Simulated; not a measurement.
# Nudged elastic band run: CH5OSi, charge -1

input.yaml

```yaml
crystal:
  periodic: [false, false, false]
  atoms:
    - { symbol: C, position_ang: [-0.557679, 0.784553, -0.486817] }
    - { symbol: Si, position_ang: [0.965777, -0.409962, -0.178198] }
    - { symbol: O, position_ang: [0.182775, -1.570911, 0.892054] }
    - { symbol: H, position_ang: [-1.259569, 0.371356, -1.22496] }
    - { symbol: H, position_ang: [-0.209558, 1.751356, -0.880274] }
    - { symbol: H, position_ang: [-1.128518, 0.984271, 0.431732] }
    - { symbol: H, position_ang: [1.603155, 0.521756, 0.888998] }
    - { symbol: H, position_ang: [0.403628, -2.43241, 0.557464] }
total_charge: -1
basis:
  gaussian: { orbitals: def2-SVP }
hamiltonian:
  xc: { name: BHLYP }
neb:
  order_check: false
  images: 7
  f_tol: 0.03
  max_iterations: 60
  optimiser: lbfgs
  climbing: true
  final_atoms:
    - { symbol: C, position_ang: [-0.62430383, 0.74799713, -0.46153862] }
    - { symbol: Si, position_ang: [0.7371052, -0.66173895, -0.39228284] }
    - { symbol: O, position_ang: [0.38905443, -1.29209539, 1.21674098] }
    - { symbol: H, position_ang: [-0.38707266, 1.46820049, -1.25876814] }
    - { symbol: H, position_ang: [-0.70010118, 1.30678526, 0.48243382] }
    - { symbol: H, position_ang: [-1.62156562, 0.34165543, -0.68257155] }
    - { symbol: H, position_ang: [1.88031657, 0.32510407, -0.02864893] }
    - { symbol: H, position_ang: [0.32657809, -2.23589903, 1.12463427] }
  initial_path:
    images:
      - { positions_ang: [[-0.557679, 0.784553, -0.486817], [0.965777, -0.409962, -0.178198], [0.182775, -1.570911, 0.892054], [-1.259569, 0.371356, -1.22496], [-0.209558, 1.751356, -0.880274], [-1.128518, 0.984271, 0.431732], [1.603155, 0.521756, 0.888998], [0.403628, -2.43241, 0.557464]] }
      - { positions_ang: [[-0.54796692, 0.80913365, -0.47902056], [0.97277134, -0.35250401, -0.12570835], [0.18939206, -1.61416569, 0.69580041], [-1.3079939, 0.36450132, -0.98763316], [-0.27612913, 1.58540193, -1.04310374], [-0.99611111, 1.20013144, 0.3391493], [1.46631288, 0.42528657, 1.05123451], [0.49973578, -2.41777622, 0.54928058]] }
      - { positions_ang: [[-0.53825485, 0.8337143, -0.47122413], [0.97976568, -0.29504601, -0.07321869], [0.19600912, -1.65742038, 0.49954683], [-1.35641879, 0.35764664, -0.75030631], [-0.34270026, 1.41944785, -1.20593347], [-0.86370422, 1.41599189, 0.2465666], [1.32947075, 0.32881714, 1.21347101], [0.59584356, -2.40314243, 0.54109717]] }
      - { positions_ang: [[-0.52854277, 0.85829495, -0.46342769], [0.98676002, -0.23758802, -0.02072904], [0.20262618, -1.70067506, 0.30329324], [-1.40484369, 0.35079196, -0.51297947], [-0.40927139, 1.25349378, -1.36876321], [-0.73129733, 1.63185233, 0.1539839], [1.19262863, 0.23234771, 1.37570752], [0.69195134, -2.38850865, 0.53291375]] }
      - { positions_ang: [[-0.5188307, 0.8828756, -0.45563126], [0.99375436, -0.18013003, 0.03176061], [0.20924324, -1.74392975, 0.10703966], [-1.45326858, 0.34393728, -0.27565263], [-0.47584252, 1.08753971, -1.53159295], [-0.59889044, 1.84771278, 0.06140121], [1.05578651, 0.13587828, 1.53794403], [0.78805912, -2.37387486, 0.52473033]] }
      - { positions_ang: [[-0.54519898, 0.84915598, -0.4571081], [0.92959207, -0.30053226, -0.07425025], [0.25419604, -1.63097116, 0.38446499], [-1.1867196, 0.62500308, -0.52143151], [-0.53190718, 1.1423511, -1.02808626], [-0.85455923, 1.47119844, -0.12459198], [1.26191902, 0.18318473, 1.14629579], [0.67268886, -2.33938091, 0.67470632]] }
      - { positions_ang: [[-0.57156726, 0.81543637, -0.45858494], [0.86542978, -0.42093449, -0.18026111], [0.29914883, -1.51801257, 0.66189032], [-0.92017062, 0.90606888, -0.76721038], [-0.58797185, 1.19716248, -0.52457956], [-1.11022803, 1.0946841, -0.31058517], [1.46805154, 0.23049118, 0.75464755], [0.55731861, -2.30488695, 0.8246823]] }
      - { positions_ang: [[-0.59793555, 0.78171675, -0.46006178], [0.80126749, -0.54133672, -0.28627197], [0.34410163, -1.40505398, 0.93931565], [-0.65362164, 1.18713469, -1.01298926], [-0.64403651, 1.25197387, -0.02107287], [-1.36589682, 0.71816977, -0.49657836], [1.67418405, 0.27779762, 0.36299931], [0.44194835, -2.27039299, 0.97465829]] }
      - { positions_ang: [[-0.62430383, 0.74799713, -0.46153862], [0.7371052, -0.66173895, -0.39228284], [0.38905443, -1.29209539, 1.21674098], [-0.38707266, 1.46820049, -1.25876814], [-0.70010118, 1.30678526, 0.48243382], [-1.62156562, 0.34165543, -0.68257155], [1.88031657, 0.32510407, -0.02864893], [0.32657809, -2.23589903, 1.12463427]] }
```

Run as:

```bash
$ dft run input.yaml --threads 1 --pin off --max-ram 2048MiB --backend cpu --events-out ev --progress --plain --runs-dir out
```

Output, in part (warnings, iteration lines):

```
NEB end point (image 0): max|allowed force component| = 1.147e-2 eV/Å (the criterion of neb.relax_end_points is 1.000e-2)
NEB end point (image 8): max|allowed force component| = 1.207e-3 eV/Å (the criterion of neb.relax_end_points is 1.000e-2)
NEB iter   1: max|band force component| = 3.752e2 eV/Å  barrier→ = 104.5248 eV  barrier← = 104.5248 eV  Δτ_max = 0.2000 Å  (207 SCF iters)
NEB iter   2: max|band force component| = 6.080e1 eV/Å  barrier→ = 27.8437 eV  barrier← = 27.8437 eV  Δτ_max = 0.0504 Å  (178 SCF iters)
NEB iter   3: max|band force component| = 4.214e1 eV/Å  barrier→ = 20.6727 eV  barrier← = 20.6727 eV  Δτ_max = 0.1158 Å  (185 SCF iters)
NEB iter   4: max|band force component| = 1.589e1 eV/Å  barrier→ = 11.6366 eV  barrier← = 11.6367 eV  Δτ_max = 0.0982 Å  (195 SCF iters)
NEB iter   5: max|band force component| = 8.682e0 eV/Å  barrier→ = 7.2963 eV  barrier← = 7.2964 eV  Δτ_max = 0.1591 Å  (198 SCF iters)
NEB iter   6: max|band force component| = 6.857e0 eV/Å  barrier→ = 3.6636 eV  barrier← = 3.6637 eV  Δτ_max = 0.1768 Å  (199 SCF iters)
NEB iter   7: max|band force component| = 6.551e0 eV/Å  barrier→ = 1.7513 eV  barrier← = 1.7514 eV  Δτ_max = 0.1928 Å  (198 SCF iters)
NEB iter   8: max|band force component| = 3.335e0 eV/Å  barrier→ = 0.8037 eV  barrier← = 0.8037 eV  Δτ_max = 0.1545 Å  (201 SCF iters)
NEB iter   9: max|band force component| = 6.772e0 eV/Å  barrier→ = 1.1619 eV  barrier← = 1.1619 eV  Δτ_max = 0.1085 Å  (200 SCF iters)
NEB iter  10: max|band force component| = 3.852e0 eV/Å  barrier→ = 0.7718 eV  barrier← = 0.7719 eV  Δτ_max = 0.0300 Å  (202 SCF iters)
NEB iter  11: max|band force component| = 2.388e0 eV/Å  barrier→ = 0.4740 eV  barrier← = 0.4741 eV  Δτ_max = 0.0584 Å  (205 SCF iters)
NEB iter  12: max|band force component| = 3.175e0 eV/Å  barrier→ = 0.2488 eV  barrier← = 0.2488 eV  Δτ_max = 0.0510 Å  (204 SCF iters)
NEB iter  13: max|band force component| = 2.065e0 eV/Å  barrier→ = 0.1960 eV  barrier← = 0.1960 eV  Δτ_max = 0.0120 Å  (202 SCF iters)
NEB iter  14: max|band force component| = 1.432e0 eV/Å  barrier→ = 0.1954 eV  barrier← = 0.1954 eV  Δτ_max = 0.1036 Å  (185 SCF iters)
NEB iter  15: max|band force component| = 2.813e0 eV/Å  barrier→ = 0.1874 eV  barrier← = 0.1874 eV  Δτ_max = 0.0454 Å  (199 SCF iters)
NEB iter  16: max|band force component| = 1.823e0 eV/Å  barrier→ = 0.1842 eV  barrier← = 0.1842 eV  Δτ_max = 0.0125 Å  (195 SCF iters)
NEB iter  17: max|band force component| = 9.462e-1 eV/Å  barrier→ = 0.1831 eV  barrier← = 0.1831 eV  Δτ_max = 0.0283 Å  (176 SCF iters)
NEB iter  18: max|band force component| = 1.498e0 eV/Å  barrier→ = 0.1777 eV  barrier← = 0.1777 eV  Δτ_max = 0.0238 Å  (193 SCF iters)
NEB iter  19: max|band force component| = 9.378e-1 eV/Å  barrier→ = 0.1756 eV  barrier← = 0.1756 eV  Δτ_max = 0.0100 Å  (182 SCF iters)
NEB iter  20: max|band force component| = 9.767e-1 eV/Å  barrier→ = 0.1734 eV  barrier← = 0.1734 eV  Δτ_max = 0.0169 Å  (152 SCF iters)
NEB iter  21: max|band force component| = 7.706e-1 eV/Å  barrier→ = 0.1715 eV  barrier← = 0.1715 eV  Δτ_max = 0.0163 Å  (176 SCF iters)
NEB iter  22: max|band force component| = 1.480e0 eV/Å  barrier→ = 0.1679 eV  barrier← = 0.1679 eV  Δτ_max = 0.0234 Å  (175 SCF iters)
NEB iter  23: max|band force component| = 9.188e-1 eV/Å  barrier→ = 0.1660 eV  barrier← = 0.1661 eV  Δτ_max = 0.0074 Å  (182 SCF iters)
NEB iter  24: max|band force component| = 8.406e-1 eV/Å  barrier→ = 0.1643 eV  barrier← = 0.1643 eV  Δτ_max = 0.2000 Å  (150 SCF iters)
NEB iter  25: max|band force component| = 7.034e-1 eV/Å  barrier→ = 0.1263 eV  barrier← = 0.1263 eV  Δτ_max = 0.2000 Å  (196 SCF iters)
NEB iter  26: max|band force component| = 1.327e0 eV/Å  barrier→ = 0.1382 eV  barrier← = 0.1382 eV  Δτ_max = 0.0192 Å  (193 SCF iters)
NEB iter  27: max|band force component| = 1.096e0 eV/Å  barrier→ = 0.1273 eV  barrier← = 0.1273 eV  Δτ_max = 0.0310 Å  (201 SCF iters)
NEB iter  28: max|band force component| = 1.077e0 eV/Å  barrier→ = 0.1240 eV  barrier← = 0.1241 eV  Δτ_max = 0.1298 Å  (188 SCF iters)
NEB iter  29: max|band force component| = 2.051e0 eV/Å  barrier→ = 0.1376 eV  barrier← = 0.1376 eV  Δτ_max = 0.0300 Å  (200 SCF iters)
NEB iter  30: max|band force component| = 1.224e0 eV/Å  barrier→ = 0.1112 eV  barrier← = 0.1112 eV  Δτ_max = 0.0070 Å  (187 SCF iters)
NEB iter  31: max|band force component| = 5.326e-1 eV/Å  barrier→ = 0.1099 eV  barrier← = 0.1100 eV  Δτ_max = 0.0297 Å  (176 SCF iters)
NEB iter  32: max|band force component| = 5.527e-1 eV/Å  barrier→ = 0.1065 eV  barrier← = 0.1065 eV  Δτ_max = 0.0082 Å  (200 SCF iters)
NEB iter  33: max|band force component| = 4.600e-1 eV/Å  barrier→ = 0.1058 eV  barrier← = 0.1058 eV  CI = image 3  Δτ_max = 0.0067 Å  (175 SCF iters)
NEB iter  34: max|band force component| = 4.001e-1 eV/Å  barrier→ = 0.1047 eV  barrier← = 0.1048 eV  CI = image 3  Δτ_max = 0.0275 Å  (160 SCF iters)
NEB iter  35: max|band force component| = 5.704e-1 eV/Å  barrier→ = 0.1011 eV  barrier← = 0.1011 eV  CI = image 3  Δτ_max = 0.0094 Å  (190 SCF iters)
NEB iter  36: max|band force component| = 4.411e-1 eV/Å  barrier→ = 0.1000 eV  barrier← = 0.1000 eV  CI = image 3  Δτ_max = 0.0034 Å  (176 SCF iters)
NEB iter  37: max|band force component| = 3.217e-1 eV/Å  barrier→ = 0.0992 eV  barrier← = 0.0993 eV  CI = image 3  Δτ_max = 0.0424 Å  (145 SCF iters)
NEB iter  38: max|band force component| = 5.389e-1 eV/Å  barrier→ = 0.0949 eV  barrier← = 0.0949 eV  CI = image 6  Δτ_max = 0.0081 Å  (199 SCF iters)
NEB iter  39: max|band force component| = 4.929e-1 eV/Å  barrier→ = 0.0911 eV  barrier← = 0.0911 eV  CI = image 6  Δτ_max = 0.0200 Å  (177 SCF iters)
NEB iter  40: max|band force component| = 3.481e-1 eV/Å  barrier→ = 0.0918 eV  barrier← = 0.0919 eV  CI = image 6  Δτ_max = 0.0357 Å  (187 SCF iters)
NEB iter  41: max|band force component| = 5.037e-1 eV/Å  barrier→ = 0.0930 eV  barrier← = 0.0931 eV  CI = image 6  Δτ_max = 0.0088 Å  (182 SCF iters)
NEB iter  42: max|band force component| = 3.564e-1 eV/Å  barrier→ = 0.0902 eV  barrier← = 0.0902 eV  CI = image 6  Δτ_max = 0.0046 Å  (180 SCF iters)
NEB iter  43: max|band force component| = 2.780e-1 eV/Å  barrier→ = 0.0894 eV  barrier← = 0.0894 eV  CI = image 6  Δτ_max = 0.0354 Å  (158 SCF iters)
NEB iter  44: max|band force component| = 4.408e-1 eV/Å  barrier→ = 0.0932 eV  barrier← = 0.0933 eV  CI = image 6  Δτ_max = 0.0065 Å  (193 SCF iters)
NEB iter  45: max|band force component| = 2.580e-1 eV/Å  barrier→ = 0.0891 eV  barrier← = 0.0892 eV  CI = image 6  Δτ_max = 0.0158 Å  (162 SCF iters)
NEB iter  46: max|band force component| = 2.895e-1 eV/Å  barrier→ = 0.0890 eV  barrier← = 0.0890 eV  CI = image 6  Δτ_max = 0.0047 Å  (197 SCF iters)
NEB iter  47: max|band force component| = 2.327e-1 eV/Å  barrier→ = 0.0879 eV  barrier← = 0.0879 eV  CI = image 6  Δτ_max = 0.0158 Å  (161 SCF iters)
NEB iter  48: max|band force component| = 2.601e-1 eV/Å  barrier→ = 0.0891 eV  barrier← = 0.0891 eV  CI = image 6  Δτ_max = 0.0054 Å  (191 SCF iters)
NEB iter  49: max|band force component| = 2.823e-1 eV/Å  barrier→ = 0.0875 eV  barrier← = 0.0876 eV  CI = image 6  Δτ_max = 0.0045 Å  (160 SCF iters)
NEB iter  50: max|band force component| = 2.386e-1 eV/Å  barrier→ = 0.0873 eV  barrier← = 0.0873 eV  CI = image 6  Δτ_max = 0.0304 Å  (160 SCF iters)
NEB iter  51: max|band force component| = 7.430e-1 eV/Å  barrier→ = 0.0890 eV  barrier← = 0.0890 eV  CI = image 6  Δτ_max = 0.0126 Å  (195 SCF iters)
NEB iter  52: max|band force component| = 5.116e-1 eV/Å  barrier→ = 0.0870 eV  barrier← = 0.0870 eV  CI = image 6  Δτ_max = 0.0036 Å  (180 SCF iters)
NEB iter  53: max|band force component| = 2.824e-1 eV/Å  barrier→ = 0.0867 eV  barrier← = 0.0868 eV  CI = image 6  Δτ_max = 0.0151 Å  (154 SCF iters)
NEB iter  54: max|band force component| = 4.145e-1 eV/Å  barrier→ = 0.0874 eV  barrier← = 0.0874 eV  CI = image 6  Δτ_max = 0.0072 Å  (189 SCF iters)
NEB iter  55: max|band force component| = 2.835e-1 eV/Å  barrier→ = 0.0865 eV  barrier← = 0.0866 eV  CI = image 6  Δτ_max = 0.0050 Å  (173 SCF iters)
NEB iter  56: max|band force component| = 3.039e-1 eV/Å  barrier→ = 0.0864 eV  barrier← = 0.0864 eV  CI = image 6  Δτ_max = 0.0060 Å  (157 SCF iters)
NEB iter  57: max|band force component| = 2.238e-1 eV/Å  barrier→ = 0.0863 eV  barrier← = 0.0863 eV  CI = image 6  Δτ_max = 0.0081 Å  (152 SCF iters)
NEB iter  58: max|band force component| = 5.014e-1 eV/Å  barrier→ = 0.0862 eV  barrier← = 0.0862 eV  CI = image 6  Δτ_max = 0.0085 Å  (155 SCF iters)
NEB iter  59: max|band force component| = 3.267e-1 eV/Å  barrier→ = 0.0861 eV  barrier← = 0.0861 eV  CI = image 6  Δτ_max = 0.0033 Å  (165 SCF iters)
NEB iter  60: max|band force component| = 2.752e-1 eV/Å  barrier→ = 0.0861 eV  barrier← = 0.0861 eV  CI = image 6  Δτ_max = 0.2000 Å  (145 SCF iters)
Error: NEB band did not converge after 60 iterations: max|band force component| = 2.75e-1 eV/Å (threshold 3.0e-2); raise `neb.max_iterations` in a new run, which can start from the last band evaluated (`neb.initial_path`, with `crystal.atoms` and `neb.final_atoms` set to its first and last images), …
```

The run ended unconverged. The band didn't meet its force threshold, so its energies are provisional: the largest band force was still 0.28 eV/Å, and over the last iterations the top stayed at 0.09 eV. Limits of this set-up: an anion without diffuse functions, the dipole of an ion depends on the origin.

Final band (atoms are numbered from 1 in the order of the input):

```tsv
image	path coordinate (Å)	energy (eV)	dihedral H6–C1–Si2–O3 (°)
0	0.00	0.000	42
1	0.36	0.011	56
2	0.70	0.045	68
3	1.13	0.062	59
4	1.65	0.014	38
5	2.24	0.043	14
6	2.86	0.086	-11
7	3.69	0.050	-45
8	4.53	0.000	-78
```

The run took 13 min on 1 thread of Arm Neoverse V1 (shared host), peak memory 0.13 GiB.
